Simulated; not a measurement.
Compare A (`CC(=O)Cl`) with its isomer B (`ClC1CO1`).

Isolated molecules relaxed with PBE0-D4/def2-TZVP; ΔE leaves out vibrations. CCSD(T)/CBS adds triple-zeta CCSD(T) − MP2 to the extrapolated MP2 energy (def2 sets, frozen cores). DFT in def2-TZVPP. B3LYP here is the variant with VWN-RPA as its local correlation; programs differ in this.

A:

```xyz
7

C    -0.5161    0.3933   -0.2374
C     0.7362   -0.2629    0.2352
O     1.8198    0.1991    0.2848
Cl    0.4445   -1.9510    0.7668
H    -0.2963    1.4138   -0.5462
H    -1.2553    0.3855    0.5653
H    -0.9328   -0.1778   -1.0687
```

B:

Z-matrix (Å, degrees):
```
C
C 1 1.452
O 1 1.384 2 60.5
Cl 1 1.755 2 120.2 3 106.1
H 1 1.085 2 122.6 3 -104.7
H 2 1.086 1 120.0 3 102.5
H 2 1.086 1 118.3 3 -103.0
```

(1) Which is lower in electronic energy at CCSD(T)/CBS, and by how much? (Estimate.)

(2) Give E(B) − E(A) in kJ/mol with BLYP-D4, CCSD(T)/def2-SVP, B3LYP, r2SCAN-D4, CCSD/def2-TZVPP, MP2/def2-TZVPP, B3LYP-D4. (Estimate.)

(3) Does the order hold for the free energy at 298.15 K (harmonic terms from PBE0-D4)? (Estimate.)

Largest T1 diagnostic: 0.014.

Answers

(1) Computed: A, by 151.7 kJ/mol.

(2) Computed: BLYP-D4 170.8, CCSD(T)/def2-SVP 166.7, B3LYP 162.9, r2SCAN-D4 158.5, CCSD/def2-TZVPP 150.3, MP2/def2-TZVPP 152.3, B3LYP-D4 163.5. None reverses the order clearly.

(3) The calculation gave: Yes: G(B) − G(A) = +157.7 kJ/mol.

In def2-TZVPP, CCSD(T) changes the Hartree–Fock value by −10.8 kJ/mol (the triples alone add +2.3 kJ/mol) and MP2 changes it by −11.0 kJ/mol. At CCSD(T), def2-SVP lies +15.0 kJ/mol from the extrapolated value and def2-TZVPP +0.9 kJ/mol.

Wall-clock times of runs on species here (7 atoms): BLYP-D4/def2-TZVPP single point (2 runs), 1 to 1.1 s each; PBE0-D4/def2-TZVPP single point (2 runs), 1.3 to 1.5 s each; PBE0-D4/def2-TZVP relaxation (2 runs), 10 to 11 s each; PBE0-D4/def2-TZVP vibrational analysis (2 runs), 40 to 45 s each. They ran on 4 threads of Arm Neoverse V1 (where recorded). Some hosts were shared, so the times are rough. The program was a development build.
